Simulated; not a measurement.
Input file:

```yaml
crystal:
  periodic: [false, false, false]
  atoms:
    - {symbol: O, position_ang: [0.000000, 0.018907, 1.734073]}
    - {symbol: C, position_ang: [0.000000, 0.033770, 0.585578]}
    - {symbol: P, position_ang: [0.000000, -0.067026, -1.087444]}
    - {symbol: H, position_ang: [0.000000, 1.357174, -1.086472]}
basis:
  gaussian: {orbitals: cc-pVDZ}
total_charge: 1
magnetization: {spin_polarized: false, initial_magnetization: 1}
correlation: {method: mp2, electrons: outside_noble_gas}
scf: {lower_state_search: full}
output: {forces: true}
```

```sh
$ dft run in.yaml --threads 1 --pin off --events-out ev --progress --plain --max-ram 2393MiB
```

Q: Roughly how long does this take on 1 thread of AMD EPYC 7B13, shared host, and how much host memory?

A: 2 s wall and 0.11 GiB.

```
497 factors; integrals over basis functions are off by at most 1.4e-3 eV
mean field evaluation 1: about -12339.9355 eV, gradient 4.9e1 eV
mean field evaluation 2: about -12339.9419 eV, gradient 4.9e1 eV
mean field evaluation 4: about -12346.1333 eV, gradient 5.7e0 eV
mean field evaluation 8: about -12346.3019 eV, gradient 2.5e-1 eV
mean field evaluation 16: about -12343.5487 eV, gradient 1.3e-1 eV
mean field evaluation 32: about -12343.8719 eV, gradient 4.6e0 eV
mean field evaluation 64: about -12346.1866 eV, gradient 5.1e0 eV
mean field evaluation 96: about -12346.3027 eV, gradient 1.2e-4 eV
mean field -12346.30267153 eV, -453.7182545540 hartree, gradient 2.5e-6 eV, S^2 0.750000; 9 other end points of the search recorded, 0 dependent functions left out
mean field evaluation 128: about -12346.4811 eV, gradient 2.7e-4 eV
7 core orbitals not correlated: weight in the atoms' cores, before any rotation towards them, 1.000 or more for the frozen orbitals, at most 0.000 for the correlated occupied ones
reference -12346.30267153 eV, -453.7182545540 hartree; 8, 7 occupied and 36, 37 virtual orbitals, 497 factors
second order -10.95773578 eV of doubles, -0.06825950 eV of singles
the calculation of the forces begins
Total energy: -12357.32866680 eV, -454.1234524068 hartree
Atom 0 at     0.000000     0.018907     1.734073 Å, force    -0.000000    -0.049967    -0.117405 eV/Å
Atom 1 at     0.000000     0.033770     0.585578 Å, force     0.000000     0.221550     3.769910 eV/Å
Atom 2 at     0.000000    -0.067026    -1.087444 Å, force    -0.000000    -0.370523    -3.554180 eV/Å
Atom 3 at     0.000000     1.357174    -1.086472 Å, force     0.000000     0.198939    -0.098324 eV/Å
Dipole moment:     0.000000     0.163188    -0.279380 e Å
```

Forces (eV/Å):
```
O    0.000 -0.050 -0.117
C    0.000  0.222  3.770
P    0.000 -0.371 -3.554
H    0.000  0.199 -0.098
```
